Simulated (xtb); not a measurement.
**CH6BSi (SMILES C[B][SiH3]): GFN2-xTB**

We compute a structure relaxation of CH6BSi. 

Program for the calculation: xtb 6.7.1.

6 further runs of the same task are left out: 6 set aside as unsound or not needed.

## (1) The structure to begin with

CH6BSi: 9 atoms, total charge 0, spin state doublet. SMILES: `C[B][SiH3]`. All atoms were displaced at random from a relaxed shape. The run starts from this shape.

Bond lengths: C1–B2 1.651 Å, B2–Si3 1.951 Å, C1–H4 1.099 Å, C1–H5 1.023 Å, C1–H6 1.097 Å, Si3–H7 1.559 Å, Si3–H8 1.520 Å, Si3–H9 1.479 Å. Some angles: C1–B2–Si3 138.4°, B2–C1–H4 115.3°, B2–C1–H5 107.4°, B2–C1–H6 100.8°, B2–Si3–H7 109.5°, B2–Si3–H8 120.0°, B2–Si3–H9 103.8°, H4–C1–H5 118.7°, H4–C1–H6 108.8°, H5–C1–H6 103.7°.

## (2) A geometry optimisation at GFN2-xTB

.CHRG reads:

```
0
```

.UHF reads:

```
1
```

coord reads:

```
$coord
     -1.386586543944      2.075580688983     -2.089470175999  c
      0.832613330510      0.960774556282     -0.201822750110  b
      1.430976210612     -2.010215062332      1.898381070277  si
     -2.580024180690      0.640088032933     -3.000450448897  h
     -0.578312885919      3.445462053985     -3.188591581865  h
     -2.541492665009      3.145505826223     -0.741452942258  h
      4.034716454166     -3.197851239875      1.200694185065  h
     -0.445332858529     -4.185441009866      1.879294836418  h
      1.720331074814     -0.959659617869      4.472792764377  h
$end
```

The run is started by

```sh
xtb coord -o tight > xtb.out
```

Standard output:

```text
* xtb version 6.7.1
   ID    Z sym.   atoms
    1    6 c      1
    2    5 b      2
    3   14 si     3
    4    1 h      4-9

           -------------------------------------------------
          |                Calculation Setup                |
           -------------------------------------------------

          program call               : xtb coord -o tight
          coordinate file            : coord
          omp threads                :                     1

           -------------------------------------------------
          |                 G F N 2 - x T B                 |
           -------------------------------------------------

      * Hamiltonian:
        H0-scaling (s, p, d)           1.850000    2.230000    2.230000
        zeta-weighting                 0.500000
      * Dispersion:
        s8                             2.700000
        a1                             0.520000
        a2                             5.000000
        s9                             5.000000
      * Repulsion:
        kExp                           1.500000    1.000000
        rExp                           1.000000
      * Coulomb:
        alpha                          2.000000
        third order                    shell-resolved
        anisotropic                    true
        a3                             3.000000
        a5                             4.000000
        cn-shift                       1.200000
        cn-exp                         4.000000
        max-rad                        5.000000

          ...................................................
          :                      SETUP                      :
          :.................................................:
          :  # basis functions                  24          :
          :  # atomic orbitals                  23          :
          :  # shells                           13          :
          :  # electrons                        17          :
          :  max. iterations                   250          :
          :  Hamiltonian                  GFN2-xTB          :
          :  restarted?                      false          :
          :  GBSA solvation                  false          :
          :  PC potential                    false          :
          :  electronic temp.          300.0000000     K    :
          :  accuracy                    1.0000000          :
          :  -> integral cutoff          0.2500000E+02      :
          :  -> integral neglect         0.1000000E-07      :
          :  -> SCF convergence          0.1000000E-05 Eh   :
          :  -> wf. convergence          0.1000000E-03 e    :
          :  Broyden damping             0.4000000          :
          :  net charge                          0          :
          :  unpaired electrons                  1          :
          ...................................................

 iter      E             dE          RMSdq      gap      omega  full diag
   1     -7.9511336 -0.795113E+01  0.868E+00    0.36       0.0  T
   2     -8.0389964 -0.878628E-01  0.562E+00    0.49       1.0  T
   3     -8.0772736 -0.382772E-01  0.368E+00    0.50       1.0  T
[... 8 lines of this table left out ...]
  12     -8.1219691 -0.664286E-10  0.335E-04    0.66      99.6  T

   *** convergence criteria satisfied after 12 iterations ***

         #    Occupation            Energy/Eh            Energy/eV
      -------------------------------------------------------------
         1        2.0000           -0.6743803             -18.3508
       ...           ...                  ...                  ...
         3        2.0000           -0.4782001             -13.0125
         4        2.0000           -0.4670790             -12.7099
         5        2.0000           -0.4435096             -12.0685
[... 8 lines of this table left out ...]
        14                         -0.0478066              -1.3009
       ...                                ...                  ...
        23                          0.6809165              18.5287
      -------------------------------------------------------------
                  HL-Gap            0.0242826 Eh            0.6608 eV
             Fermi-level           -0.3058008 Eh           -8.3213 eV

 SCC (total)                   0 d,  0 h,  0 min,  0.005 sec
 SCC setup                      ...        0 min,  0.000 sec (  1.878%)
 Dispersion                     ...        0 min,  0.000 sec (  0.832%)
 classical contributions        ...        0 min,  0.000 sec (  0.325%)
 integral evaluation            ...        0 min,  0.001 sec ( 11.362%)
 iterations                     ...        0 min,  0.003 sec ( 54.879%)
 molecular gradient             ...        0 min,  0.001 sec ( 27.489%)
 printout                       ...        0 min,  0.000 sec (  3.037%)

[... 3 lines left out ...]
         :: total energy              -8.027663490853 Eh    ::
[... 39 lines left out ...]
          :   energy convergence         0.1000000E-05 Eh   :
          :   grad. convergence          0.8000000E-03 Eh/α :
[... 26 lines left out ...]
 * total energy  :    -8.0276635 Eh     change       -0.6854162E-09 Eh
[... 16 lines left out ...]
 * total energy  :    -8.0402078 Eh     change       -0.1254432E-01 Eh
[... 16 lines left out ...]
 * total energy  :    -8.0420486 Eh     change       -0.1840788E-02 Eh
[... 16 lines left out ...]
 * total energy  :    -8.0422146 Eh     change       -0.1660181E-03 Eh
[... 18 lines left out ...]
 * total energy  :    -8.0422329 Eh     change       -0.1825146E-04 Eh
[... 18 lines left out ...]
 * total energy  :    -8.0422384 Eh     change       -0.5497696E-05 Eh
[... 17 lines left out ...]
 * total energy  :    -8.0422416 Eh     change       -0.3254660E-05 Eh
[... 17 lines left out ...]
 * total energy  :    -8.0422458 Eh     change       -0.4150708E-05 Eh
[... 18 lines left out ...]
 * total energy  :    -8.0422501 Eh     change       -0.4332557E-05 Eh
[... 17 lines left out ...]
 * total energy  :    -8.0422529 Eh     change       -0.2782618E-05 Eh
[... 17 lines left out ...]
 * total energy  :    -8.0422550 Eh     change       -0.2082444E-05 Eh
[... 16 lines left out ...]
 * total energy  :    -8.0422574 Eh     change       -0.2479914E-05 Eh
[... 18 lines left out ...]
 * total energy  :    -8.0422610 Eh     change       -0.3522353E-05 Eh
[... 18 lines left out ...]
 * total energy  :    -8.0422640 Eh     change       -0.3014947E-05 Eh
[... 17 lines left out ...]
 * total energy  :    -8.0422656 Eh     change       -0.1632943E-05 Eh
[... 16 lines left out ...]
 * total energy  :    -8.0422671 Eh     change       -0.1498002E-05 Eh
[... 17 lines left out ...]
 * total energy  :    -8.0422693 Eh     change       -0.2184627E-05 Eh
[... 17 lines left out ...]
 * total energy  :    -8.0422718 Eh     change       -0.2485855E-05 Eh
[... 18 lines left out ...]
 * total energy  :    -8.0422740 Eh     change       -0.2244691E-05 Eh
[... 18 lines left out ...]
 * total energy  :    -8.0422754 Eh     change       -0.1372388E-05 Eh
[... 27 lines left out ...]
 * total energy  :    -8.0422764 Eh     change       -0.9794276E-06 Eh
[... 4 lines left out ...]
   *** GEOMETRY OPTIMIZATION CONVERGED AFTER 21 ITERATIONS ***
[... 2 lines left out ...]
 total energy gain   :        -0.0146129 Eh       -9.1697 kcal/mol
[... 15 lines left out ...]
 final structure:
[... 32 lines left out ...]
          |                Final Singlepoint                |
[... 18 lines left out ...]
          :  -> SCF convergence          0.1000000E-05 Eh   :
          :  -> wf. convergence          0.1000000E-03 e    :
[... 10 lines left out ...]
   *** convergence criteria satisfied after 3 iterations ***
[... 16 lines left out ...]
 SCC (total)                   0 d,  0 h,  0 min,  0.002 sec
 SCC setup                      ...        0 min,  0.000 sec (  4.078%)
 Dispersion                     ...        0 min,  0.000 sec (  0.779%)
 classical contributions        ...        0 min,  0.000 sec (  0.344%)
 integral evaluation            ...        0 min,  0.000 sec ( 21.216%)
 iterations                     ...        0 min,  0.001 sec ( 27.372%)
 molecular gradient             ...        0 min,  0.001 sec ( 42.050%)
 printout                       ...        0 min,  0.000 sec (  3.892%)

         :::::::::::::::::::::::::::::::::::::::::::::::::::::
         ::                     SUMMARY                     ::
         :::::::::::::::::::::::::::::::::::::::::::::::::::::
         :: total energy              -8.042276385691 Eh    ::
         :: gradient norm              0.000252315235 Eh/a0 ::
         :: HOMO-LUMO gap              0.507499762941 eV    ::
         ::.................................................::
         :: SCC energy                -8.143981108505 Eh    ::
         :: -> isotropic ES            0.018170892534 Eh    ::
         :: -> anisotropic ES          0.003270664493 Eh    ::
         :: -> anisotropic XC          0.002668886930 Eh    ::
         :: -> dispersion             -0.004087054842 Eh    ::
         :: repulsion energy           0.101704722814 Eh    ::
         :: add. restraining           0.000000000000 Eh    ::
         :: total charge              -0.000000000000 e     ::
         :::::::::::::::::::::::::::::::::::::::::::::::::::::

           -------------------------------------------------
          |                Property Printout                |
           -------------------------------------------------

    * Orbital Energies and Occupations

         #    Occupation            Energy/Eh            Energy/eV
      -------------------------------------------------------------
         1        2.0000           -0.6752887             -18.3755
         2        2.0000           -0.5858891             -15.9429
         3        2.0000           -0.4764076             -12.9637
[... 16 lines of this table left out ...]
        20                          0.4780004              13.0071
       ...                                ...                  ...
        23                          0.7865464              21.4030
      -------------------------------------------------------------
                  HL-Gap            0.0186503 Eh            0.5075 eV
             Fermi-level           -0.3024343 Eh           -8.2297 eV

     #   Z          covCN         q      C6AA      α(0)
     1   6 c        3.675    -0.183    24.344     7.070
     2   5 b        1.850     0.133    39.960    13.314
     3  14 si       3.688     0.344   101.165    19.267
[... 5 lines of this table left out ...]
     9   1 h        0.915    -0.153     7.829     4.376

 Mol. C6AA /au·bohr⁶  :       1148.305188
 Mol. C8AA /au·bohr⁸  :      37897.450001
 Mol. α(0) /au        :         59.701427

Wiberg/Mayer (AO) data.
largest (>0.10) Wiberg bond orders for each atom

 ---------------------------------------------------------------------------
     #   Z sym  total        # sym  WBO       # sym  WBO       # sym  WBO
 ---------------------------------------------------------------------------
     1   6 c    3.971 --     2 b    1.121     5 h    0.964     4 h    0.948
                             6 h    0.934
     2   5 b    2.560 --     3 si   1.166     1 c    1.121
     3  14 si   3.820 --     2 b    1.166     7 h    0.882     9 h    0.880
                             8 h    0.878
     4   1 h    0.998 --     1 c    0.948
     5   1 h    0.998 --     1 c    0.964
     6   1 h    0.997 --     1 c    0.934
     7   1 h    0.977 --     3 si   0.882
     8   1 h    0.981 --     3 si   0.878
     9   1 h    0.977 --     3 si   0.880
 ---------------------------------------------------------------------------

Topologies differ in total number of bonds
Writing topology from bond orders to xtbtopo.mol

molecular dipole:
                 x           y           z       tot (Debye)
 q only:       -0.266       0.622      -0.487
   full:       -0.544       0.627      -0.612       2.620
molecular quadrupole (traceless):
                xx          xy          yy          xz          yz          zz
 q only:        0.828       1.409      -0.294      -1.189       1.823      -0.534
  q+dip:        0.222       0.474       0.158      -0.589       0.723      -0.381
   full:        0.477       0.225      -0.713      -1.353       2.164       0.237

           -------------------------------------------------
          |                Geometry Summary                 |
           -------------------------------------------------

      molecular mass/u    :       56.9549072
   center of mass at/Å    :        0.3007787      -0.1928683       0.2531653
  moments of inertia/u·Å² :        0.1089909E+02   0.1303365E+03   0.1325034E+03
rotational constants/cm⁻¹ :        0.1546701E+01   0.1293393E+00   0.1272242E+00

 * 8 selected distances

     #   Z          #   Z                                           value/Å
     1   6 c        2   5 b                                       1.5438084
     2   5 b        3  14 si                                      1.9120513 (max)
     1   6 c        4   1 h                                       1.0931710
     1   6 c        5   1 h                                       1.0925485 (min)
     1   6 c        6   1 h                                       1.0935539
     3  14 si       7   1 h                                       1.4758943
     3  14 si       8   1 h                                       1.4843887
     3  14 si       9   1 h                                       1.4764593

 * 4 distinct bonds (by element types)

   Z      Z             #   av. dist./Å        max./Å        min./Å
   1 H    6 C           3     1.0930912     1.0935539     1.0925485
   5 B    6 C           1     1.5438084     1.5438084     1.5438084
   1 H   14 Si          3     1.4789141     1.4843887     1.4758943
   5 B   14 Si          1     1.9120513     1.9120513     1.9120513

optimized geometry written to: xtbopt.coord

           -------------------------------------------------
          | TOTAL ENERGY               -8.042276385691 Eh   |
          | GRADIENT NORM               0.000252315235 Eh/α |
          | HOMO-LUMO GAP               0.507499762941 eV   |
           -------------------------------------------------

------------------------------------------------------------------------
------------------------------------------------------------------------
 total:
 * wall-time:     0 d,  0 h,  0 min,  0.084 sec
 *  cpu-time:     0 d,  0 h,  0 min,  0.083 sec
 * ratio c/w:     0.991 speedup
 SCF:
 * wall-time:     0 d,  0 h,  0 min,  0.005 sec
 *  cpu-time:     0 d,  0 h,  0 min,  0.005 sec
 * ratio c/w:     0.999 speedup
 ANC optimizer:
 * wall-time:     0 d,  0 h,  0 min,  0.066 sec
 *  cpu-time:     0 d,  0 h,  0 min,  0.066 sec
 * ratio c/w:     0.990 speedup
```

Standard error:

```text
normal termination of xtb
```

Wall time 0.11 s (1 thread of Intel Xeon at 2.70GHz, shared host).

The path in brief:

| step | energy from the first frame kept (eV) |
| --- | --- |
| 0 | 0.0000 |
| 1 | -0.3413 |
| 2 | -0.3914 |
| 3 | -0.3960 |
| 4 | -0.3965 |
| 5 | -0.3966 |
| 6 | -0.3967 |
| 7 | -0.3968 |
| 8 | -0.3969 |
| 9 | -0.3970 |
| 10 | -0.3971 |
| 11 | -0.3971 |
| 12 | -0.3972 |
| 13 | -0.3973 |
| 14 | -0.3973 |
| 15 | -0.3974 |
| 16 | -0.3974 |
| 17 | -0.3975 |
| 18 | -0.3976 |
| 19 | -0.3976 |
| 20 | -0.3976 |

After the run. Bond lengths: C1–B2 1.544 Å, B2–Si3 1.912 Å, C1–H4 1.093 Å, C1–H5 1.093 Å, C1–H6 1.094 Å, Si3–H7 1.476 Å, Si3–H8 1.484 Å, Si3–H9 1.476 Å. Some angles: C1–B2–Si3 144.3°, B2–C1–H4 113.1°, B2–C1–H5 116.0°, B2–C1–H6 107.6°, B2–Si3–H7 111.0°, B2–Si3–H8 121.0°, B2–Si3–H9 110.2°, H4–C1–H5 107.1°, H4–C1–H6 106.1°, H5–C1–H6 106.3°.

## (3) Summary of results

At GFN2-xTB:

| quantity | value |
| --- | --- |
| total energy at the end | -8.04228 Eh |
| dipole moment | 2.62 D |
| HOMO energy (partly filled) | -7.70 eV |
| LUMO energy | -7.19 eV |
| dispersion energy | -10.73 kJ/mol |
| mean polarisability (D4 model) | 59.7 bohr³ |

In words: At the final geometry: Bond lengths: C1–B2 1.544 Å, B2–Si3 1.912 Å, C1–H4 1.093 Å, C1–H5 1.093 Å, C1–H6 1.094 Å, Si3–H7 1.476 Å, Si3–H8 1.484 Å, Si3–H9 1.476 Å. Some angles: C1–B2–Si3 144.3°, B2–C1–H4 113.1°, B2–C1–H5 116.0°, B2–C1–H6 107.6°, B2–Si3–H7 111.0°, B2–Si3–H8 121.0°, B2–Si3–H9 110.2°, H4–C1–H5 107.1°, H4–C1–H6 106.1°, H5–C1–H6 106.3°. The optimisation took 21 steps and changed the energy by -0.398 eV.
